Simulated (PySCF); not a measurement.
Identify the unknown among the candidates.

All candidates are C6H10.

- Rotational structure: rotational constants A, B, C: 12.327, 1.385, 1.349 GHz [GFN2-xTB]
- Triplet: lowest triplet excitation (Tamm–Dancoff): 4.60 eV [TDA PBE0/def2-SVPD]
- Polarisability: 77.4 au [PBE0/def2-SVPD]
- UV, strongest line: among the 6 lowest singlet transitions: S5 at 7.34 eV (169 nm, f = 0.185) [TDDFT PBE0/def2-SVPD]
- UV, first state: lowest singlet excitation: 5.76 eV (215 nm, f = 0.000) [TDDFT PBE0/def2-SVPD]
- 1H NMR: chemical shifts (computed TMS as zero) by class: 5.36 (1 H), 4.86 (2 H), 1.96 (2 H), 1.40 (2 H), 1.07 (3 H) ppm [GIAO PBE0/pcSseg-1]
- 13C NMR: chemical shifts (computed TMS as zero) by class: 220.6 (1 C), 96.7 (1 C), 77.4 (1 C), 38.2 (1 C), 30.1 (1 C), 17.2 (1 C) ppm [GIAO PBE0/pcSseg-1]

The electronic properties come from PySCF, for the isolated species, density fitting. Levels stand in brackets. The structure is a single GFN2-xTB conformer in the gas phase; no vibrational or solvent corrections. Each NMR value is the plain mean over a class of atoms that symmetry, rotation or inversion makes alike.

Question: Which candidate is it?
A. `C[C@H]1C=CCC1`
B. `CC[C@@H]1[C@H]2C[C@@H]12`
C. `C1=CCCCC1`
D. `C=C=CCCC`

Answer: D. It is `C=C=CCCC`. Numbering: `[CH2:1]=[C:2]=[CH:3][CH2:4][CH2:5][CH3:6]`. Its formula, C6H10, gives 2 degrees of unsaturation: 0 rings and 2 π bonds in the structure found. 6 carbons fall into 6 classes; from least to most shielded: central carbon of cumulated double bonds [C2] (220.6 ppm), outer carbon of cumulated double bonds [C3] (96.7 ppm), outer carbon of cumulated double bonds [C1] (77.4 ppm), chain CH2 carbon [C4] (38.2 ppm), chain CH2 carbon [C5] (30.1 ppm), methyl carbon [C6] (17.2 ppm). Hydrogen classes from least to most shielded: 1 H on an outer carbon of cumulated double bonds, C3 (5.36 ppm), 2 H on an outer carbon of cumulated double bonds, C1 (4.86 ppm), 2 H on a chain CH2 carbon, C4 (1.96 ppm), 2 H on a chain CH2 carbon, C5 (1.40 ppm), 3 H on a methyl carbon, C6 (1.07 ppm). The optimised geometry has point group C1 and is an asymmetric top.

The others, at the same levels:
- `CC[C@@H]1[C@H]2C[C@@H]12` fails: it has 5 carbon classes against 6; its computed 13C shifts are 46.7 (1 C), 28.2 (1 C), 27.3 (1 C), 16.8 (1 C), 4.8 (2 C) ppm, 1H shifts are 1.60 (2 H), 1.26 (2 H), 1.15 (1 H), 1.05 (3 H), 0.44 (1 H), 0.19 (1 H) ppm and lowest singlet excitation is 7.03 eV (176 nm, f = 0.004) (against 5.76 eV).
- `C[C@H]1C=CCC1` fails: its computed 13C shifts are 144.4 (1 C), 137.4 (1 C), 45.2 (1 C), 37.7 (1 C), 34.4 (1 C), 24.1 (1 C) ppm, 1H shifts are 5.87 (1 H), 5.80 (1 H), 2.93 (1 H), 2.57 (1 H), 2.50 (1 H), 2.17 (1 H), 1.22 (1 H), 1.12 (3 H) ppm and rotational constant A is 6.661 GHz (against 12.327 GHz).
- `C1=CCCCC1` fails: it has 3 carbon classes against 6; its computed 13C shifts are 135.0 (2 C), 29.7 (2 C), 26.4 (2 C) ppm, 1H shifts are 6.02 (2 H), 2.14 (4 H), 1.62 (4 H) ppm and rotational constant A is 4.807 GHz (against 12.327 GHz).

Each candidate is one conformer, not necessarily the lowest. The conformers computed, where there is a choice (atom-mapped SMILES and torsion angles):
- `[CH2:1]=[C:2]=[CH:3][CH2:4][CH2:5][CH3:6]`: C2–C3–C4–C5 112°, C3–C4–C5–C6 179°
- `[CH3:1][CH2:2][C@@H:3]1[C@H:4]2[CH2:5][C@@H:6]12`: C1–C2–C3–C4 154°

The conformers of `C[C@H]1C=CCC1` aren't listed.

Timing: 7 timed runs behind this (inputs of 16 atoms) took 13 to 78 s of wall time each (median 46 s), on one thread of Intel Xeon at 2.7 GHz (where recorded). Of these: PBE0/pcSseg-1 NMR shielding (4 runs), 13 to 61 s each; TDDFT PBE0/def2-SVPD (2 runs), 50 to 78 s each. Each time covers all that its run computed. Some hosts were shared with other jobs.
